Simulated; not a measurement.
Input file:

```yaml
crystal:
  periodic: [false, false, false]
  atoms:
    - {symbol: C, position_ang: [0.000000, -0.024238, 0.549612]}
    - {symbol: Li, position_ang: [0.000000, -0.024238, -1.359403]}
    - {symbol: H, position_ang: [0.000000, 1.356138, 1.597396]}
    - {symbol: H, position_ang: [0.000000, -0.900398, 1.214667]}
basis:
  gaussian: {orbitals: "6-31G*"}
magnetization: {spin_polarized: false, initial_magnetization: 1}
correlation: {active_space: {window: {electrons: 3, orbitals: 3}, states: [{multiplicity: 2, irrep: 12, weights: [1]}]}}
```

```sh
$ dft run in.yaml --threads 1 --pin off --events-out ev --progress --plain --max-ram 2393MiB
```

Question: One thing in this input was set wrong on purpose, beside settings that are merely unusual. What is the gravest fault, and what does the program do?

Answer: Irrep not in the group. How the run ends: stopped by an error.
```
the irreps are read with x along [0.000, 1.000, 0.000], y along [0.000, 0.000, 1.000] and z along [1.000, 0.000, 0.000] of the geometry given
627 factors; integrals over basis functions are off by at most 2.4e-7 eV
mean field evaluation 1: about -1258.9284 eV, gradient 1.6e1 eV
mean field evaluation 2: about -1258.9494 eV, gradient 1.6e1 eV
mean field evaluation 4: about -1259.6425 eV, gradient 7.2e0 eV
mean field evaluation 8: about -1259.8741 eV, gradient 3.1e-1 eV
mean field -1259.87416186 eV, -46.2995214748 hartree, gradient 7.9e-6 eV, S^2 0.750000; 0 other end points of the search recorded, 0 dependent functions left out
reference -1259.87416186 eV, -46.2995214748 hartree; 6, 5 occupied and 28, 29 virtual orbitals, 627 factors
Error: the irrep 12 is not accepted for these orbitals, which take A', A'', or 1 to 2
```

Timing: the calculation behind this (4 atoms in its input) lasted 0.21 s of wall time on one thread of Arm Neoverse V1. The host was shared, so the time is rough. The program was a development build.
